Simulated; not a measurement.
SnS (Pnma, No. 62) was calculated with r²SCAN (PAW).

Numerical settings: plane-wave cutoff 560 eV, 8×8×4 k mesh (along the axes of the cell as run), Fermi–Dirac smearing 0.01 eV, scalar-relativistic PAW data made under PBE.

The cell is scaled about its equilibrium volume:

Shape and atoms are relaxed at each volume.

```json
[
 {"V (Å³/atom)": "24.505", "P (GPa)": "1.11", "direct gap at Γ (eV)": "1.748"},
 {"V (Å³/atom)": "25.016", "P (GPa)": "0.51", "direct gap at Γ (eV)": "1.762"},
 {"V (Å³/atom)": "25.526", "P (GPa)": "0.00", "direct gap at Γ (eV)": "1.770"},
 {"V (Å³/atom)": "26.037", "P (GPa)": "-0.40", "direct gap at Γ (eV)": "1.763"},
 {"V (Å³/atom)": "26.547", "P (GPa)": "-0.73", "direct gap at Γ (eV)": "1.766"}
]
```

The fundamental gap (1.17 eV at the equilibrium volume, with added k points) lies elsewhere than Γ–Γ.

Note: the relaxation could not lower the start's symmetry, so the cell can be a saddle point above a distorted one; the volume lies 5 % above that of the published cell; the bulk modulus comes from volumes at which shape and atoms were relaxed.

Spin–orbit coupling is not included.

The program is an electronic-structure code.
